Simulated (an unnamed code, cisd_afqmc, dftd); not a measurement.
Species: OF, charge 0, doublet. OF (SMILES [O]F, doublet).
B3LYP-D3(BJ)/def2-TZVP minimum from the unnamed code:
```xyz
2

O      0.0000     0.0000    -0.7142
F      0.0000     0.0000     0.6348
```
Charge 0, spin multiplicity 2.

Quantity: enthalpy of formation at 298 K (by atomisation, with harmonic B3LYP-D3(BJ) thermal terms and the atoms' measured values of the G2/97 table; no spin-orbit terms), in kcal/mol. UHF or UKS for unpaired electrons; spin-orbit terms are left out. Cores are frozen in correlated methods. Rows without X2C or -DK are non-relativistic. AFQMC/CISD: phaseless, guided by CISD from CCSD amplitudes; bars are statistical, one sigma. Outlying blocks are dropped, and bars are widened where a walk drifts. Over all cases where full CI ran beside it in this data, AFQMC minus full CI had a median of +0.1 mEh and passed +0.4 mEh in a tenth of the cases. CBS(X,Y): correlation extrapolated as X^-3, Hartree-Fock from the larger set (Q,5: extrapolated as (X+1)exp(-9√X)). A bracket is a step between two methods taken in the basis named. The functionals are non-relativistic, so their misses hold any scalar relativity. Double hybrids freeze cores in their MP2 part. 'core' is core correlation in cc-pwCVTZ, 'X2C' scalar relativity in cc-pVTZ-DK, both at CCSD(T).

```
level                                                                                                               program  enthalpy of formation at 298 K (kcal/mol)  difference against the last row
------------------------------------------------------------------------------------------------------  -------------------  -----------------------------------------  -------------------------------
B2PLYP-D3(BJ)/def2-TZVPD                                                                                    unnamed + dftd3                                       26.9                              0.8
B2PLYP/def2-TZVPD                                                                                                   unnamed                                       27.0                              0.9
CCSD/CBS(cc-pVQZ,cc-pV5Z)                                                                                           unnamed                                       33.8                              7.7
CCSD(T)/cc-pVDZ                                                                                                     unnamed                                       41.2                             15.1
CCSDTQ/cc-pVDZ                                                                                                      unnamed                                       40.1                             14.0
AFQMC/CISD/cc-pVDZ                                                                                               cisd_afqmc                                 40.3 ± 0.3                             14.2
CCSD(T)/CBS(cc-pVQZ,cc-pV5Z) + [AFQMC/CISD - CCSD(T)]/cc-pVTZ + core + X2C                             unnamed + cisd_afqmc                                 26.5 ± 0.3                              0.4
CCSD(T)/CBS(cc-pVQZ,cc-pV5Z) + [CCSDT(Q) - CCSD(T)]/cc-pVTZ + core + X2C                                            unnamed                                       26.0                             -0.1
CCSD(T)/CBS(cc-pVQZ,cc-pV5Z) + [CCSDT(Q) - CCSD(T)]/cc-pVTZ + [CCSDTQ - CCSDT(Q)]/cc-pVDZ + core + X2C              unnamed                                       26.1                              0.0
```
